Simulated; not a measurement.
**Elastic constant C44 of rock-salt MgSe at several levels of theory**

No measured value is used here.

```csv
level (code),value (GPa),cell (Å³/atom)
LDA,45.7,19.59
PBE,(withheld),20.89
PBEsol,(withheld),20.23
r²SCAN,48.4,20.48
B3LYP (VWN-RPA form),47.1,21.09
HSE06,46.4,20.40
PBE0,46.5,20.42
r²SCAN0,50.0,20.26
r²SCANh,49.1,20.39
Hartree–Fock,(withheld),21.63
```

**Question.** Complete the blanks.

**Answer.** 
- PBE, value (GPa): 42.3
- PBEsol, value (GPa): 43.0
- Hartree–Fock, value (GPa): 53.0

Each level is taken at its own relaxed cell. Cutoffs and k meshes differ between the levels. The program's density-functional and Hartree–Fock values are scalar-relativistic unless marked +SOC, with PAW data made under PBE.
